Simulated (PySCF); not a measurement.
Removing an electron from ethynylcyclobutane

Species: ethynylcyclobutane, C₆H₈.
Structure used (PBE0-D3(BJ)/def2-SVP), in Å, numbered top down from 1:
```xyz
14
C6H8 angstrom
C      2.8921   -0.4030   -0.4434
C      1.6848   -0.3150   -0.5081
C      0.2401   -0.2012   -0.5616
C     -0.4406    1.1274   -0.1423
C     -1.5744    0.2982    0.4876
C     -0.6261   -0.9145    0.5086
H      3.9620   -0.4837   -0.3955
H     -0.1089   -0.4904   -1.5676
H     -0.6871    1.8395   -0.9433
H      0.1595    1.6442    0.6210
H     -1.9834    0.6417    1.4487
H     -2.4102    0.1506   -0.2134
H     -1.0277   -1.9051    0.2501
H     -0.0796   -0.9893    1.4602
```

Level: B3LYP/def2-SVPD (PySCF). Frontier orbitals with their largest atomic shares (Löwdin; up to four atoms above 4 %):

```json
{"orbital": "HOMO−3", "ε (eV)": "-9.02", "main atoms": "C5 18 %, C4 13 %, C6 13 %, H12 8 %"}
{"orbital": "HOMO−2", "ε (eV)": "-8.94", "main atoms": "C6 22 %, C4 22 %, C5 22 %, H13 8 %"}
{"orbital": "HOMO−1", "ε (eV)": "-7.33", "main atoms": "?"}
{"orbital": "HOMO", "ε (eV)": "-7.33", "main atoms": "?"}
{"orbital": "LUMO", "ε (eV)": "0.39", "main atoms": "C5 12 %, H8 11 %, C1 10 %, C3 10 %"}
{"orbital": "LUMO+1", "ε (eV)": "0.56", "main atoms": "C1 27 %, C2 21 %, C4 7 %, C3 7 %"}
{"orbital": "LUMO+2", "ε (eV)": "0.94", "main atoms": "C1 35 %, C2 20 %, H7 9 %, C3 4 %"}
```

Q: What vertical ionisation energy does ΔSCF give, and how far is −ε(HOMO) from it?

A: ΔSCF: 9.68 eV (934 kJ/mol; threshold wavelength 128 nm); ⟨S²⟩ of the doublet left behind is 0.754, against 0.75 for a pure doublet. −ε(HOMO) is 7.33 eV, 2.35 eV below it. In exact Kohn–Sham theory the two would be equal; B3LYP (global hybrid, 20 % exact exchange) falls short of its own ΔSCF value by 24 %. Holes in the HOMO−1 and HOMO−2 were tried too where these lie within 1.2 eV of the HOMO; the lowest converged state counts.

Q: On which atoms does the HOMO lie?

A: HOMO: C1 39 %, C2 35 %, C3 8 %, C4 6 %; HOMO−1: C1 39 %, C2 36 %, C3 8 %. These 2 orbitals lie within 0.02 eV of one another; within a degenerate set any mixture serves as well, and the shares of a single orbital can change with the mixture. The HOMO−2 lies 1.61 eV lower.

Q: What total energies stand behind the ΔSCF value?

A: E(N) = -233.20046 Eh and E(N − 1) = -232.84463 Eh at the same geometry, 0.35583 Eh apart.

Q: What kinetic energy would electrons from this vertical process carry with Lyman-α light (10.199 eV)?

A: 10.20 − 9.68 = 0.52 eV.

Q: How many of the 10 lowest singlet excitations (vertical TDDFT, same level) lie below the ionisation energy?

A: All 10; they run from 6.34 to 7.94 eV.

Q: Shift the occupied levels rigidly so that −ε(HOMO) equals the ΔSCF value. What binding energies result?

A: The shift is +2.35 eV: HOMO 9.68, HOMO−1 9.68, HOMO−2 11.29, HOMO−3 11.37 eV. A rigid shift is only a rough guide to the deeper ionisations.

Geometry: PBE0-D3(BJ)/def2-SVP, one conformer, isolated molecule.

Run time: the TDDFT B3LYP/def2-SVPD run behind this (14 atoms in its input) took 49 s on one thread (processor not recorded).
